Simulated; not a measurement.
The volume per atom in a series of structures.

Cell A: Sc (hcp, P6₃/mmc), 2 atoms in the cell, k-point mesh 24×24×12 on the run's own vectors.
```
CELL_PARAMETERS angstrom
      3.31907     0.00000     0.00000
     -1.65954     2.87440     0.00000
      0.00000     0.00000     5.18458
ATOMIC_POSITIONS crystal
  Sc 0.33333 0.66667 0.75000
  Sc 0.66667 0.33333 0.25000
```

Cell B: Sc (diamond, Fd-3m), 2 atoms in the cell; this is a structure built by hand that this text hasn't matched to a measured one, k-point mesh 16×16×16 on the run's own vectors.
```
Sc
1.0
    0.00000     3.29106     3.29106
    3.29106     0.00000     3.29106
    3.29106     3.29106     0.00000
Sc
2
Direct
  0.00000   0.00000   0.00000
  0.25000   0.25000   0.25000
```

Computed with an electronic-structure code (plane waves, PAW), the program's default PAW set. All runs are without spin polarisation, so a magnetic state, which could change the volume of the open cell B, wasn't tried. Each column's cells are at rest at that level. Cells are local rest points, mostly with their start's symmetry. The meshes named are those of the closing points.

Values (Å³):

```csv
system,PBE,r2SCAN (own geometry)
A,24.73,24.99
B,35.65,32.06
```

With PBE the value of B exceeds that of A by 10.92 Å³. With r2SCAN (own geometry) the value of B exceeds that of A by 7.07 Å³.

The program is an electronic-structure code.
